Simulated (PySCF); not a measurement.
These compounds are isomers of formula C₅H₇N.

A. methallyl cyanide (C(=C)(C)CC#N)
B. 2-methyl-3-butenenitrile (C=C[C@@H](C)C#N)
C. SMILES [H]/N=C/[C@]12C[C@H]1C2

Spectrum 1. 1H NMR (500 MHz, computed): δ 10.69 (br s, 1H), 8.80 (s, 1H), 2.19 (tt, J = 3.1, 1.4 Hz, 1H), 2.02 (m, 2H), 0.83 (m, 2H). 13C{1H} NMR (computed): δ 172.5 (CH), 35.0 (CH2), 21.2 (CH), 17.0 (C).

Spectrum 2. 1H NMR (500 MHz, computed): δ 5.35 (q, J = 1.9 Hz, 1H), 5.28 (sext, J = 1.3 Hz, 1H), 2.90 (d, J = 1.3 Hz, 2H), 2.08 (t, J = 1.7 Hz, 3H). 13C{1H} NMR (computed): δ 146.1 (C), 122.6 (CH2), 122.0 (C), 27.8 (CH2), 24.6 (CH3).

Spectrum 3. 1H NMR (500 MHz, computed): δ 6.03 (dt, J = 17.5, 11.0 Hz, 1H), 5.51 (d, J = 17.5 Hz, 1H), 5.48 (d, J = 11.3 Hz, 1H), 2.90 (dq, J = 10.7, 7.6 Hz, 1H), 1.41 (d, J = 7.6 Hz, 3H). 13C{1H} NMR (computed): δ 145.7 (CH), 125.1 (C), 124.9 (CH2), 32.4 (CH), 22.8 (CH3).

One computed conformer, non-relativistic, isolated molecule, rapidly exchanging positions averaged. GIAO PBE0/pcSseg-1 shieldings; geometry from GFN2-xTB; spin–spin couplings from B3LYP/pcJ-1 (spin–dipole term left out of most H,H and C,H couplings); PySCF 2.14.0 with density-fitted response routines.

Scale: 1H (σ = 31.72 ppm) and 13C (σ = 186.93 ppm) vs TMS (reference shieldings calculated alike). Multiplet labels drop J under 1 Hz and among equivalent protons, and merge close values. Unscaled 3J(H,H) run several per cent high. Vicinal couplings that depend on rotamer populations or ring flexing (ring, CH–CH, X–H and H–F types) are those of the one conformer. Shifts are as computed. Against solution values, carbons near 30 ppm lie about +3 ppm off and those near 130 ppm about +5 ppm. Of 1211 compounds with measured shifts, 218 miss one by over three times the rms of a fit or turn the order of signals round; such compounds aren't used in these exercises. OH and NH positions are gas-phase values without hydrogen bonding to other molecules.

Match each spectrum to its structure.

Results:

1–C, 2–A, 3–B.

- Spectrum 1 (C): 4 13C signals; δC 35.0 is a three-membered-ring carbon; δC 21.2 is a three-membered-ring carbon.
- Spectrum 2 (A): 5 13C signals; δC 146.1 is a fully substituted alkene carbon; δC 122.6 is a terminal =CH2 carbon.
- Spectrum 3 (B): 5 13C signals; δC 145.7 is an alkene CH; δC 125.1 is a nitrile carbon.

Wall times with 13 atoms in the input: PBE0/pcSseg-1 NMR shielding (3 runs), 11 to 17 s each; B3LYP/pcJ-1 indirect spin-spin coupling (3 runs), 29 to 54 s each. They ran on one thread (processor not recorded). Each time covers all that its run computed.
